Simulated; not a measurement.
System: bcc Mo. Method: PBE (plane waves, PAW).

A relaxed, unreconstructed slab of the (110) face has 6 atoms, two equal faces of 7.065 Å² each and an energy of -29733.6491 eV. A bulk cell of 2 atoms with the same orientation and in-plane k mesh has -9912.0443 eV. Energies are extrapolated to zero smearing.

Numerical settings: plane-wave cutoff 500 eV, 22×22×1 k mesh (along the axes of the cell as run), Fermi–Dirac smearing 0.1 eV, scalar-relativistic PAW data made under PBE.

Worked out: γ = (E_slab − N E_bulk per atom)/2A = [-29733.6491 − 6 × (-9912.0443/2)]/(2 × 7.065) = 0.1758 eV/Å². With 16.022 J/m² per eV/Å² this is 2.82 J/m², or 1.24 eV per surface cell and face.
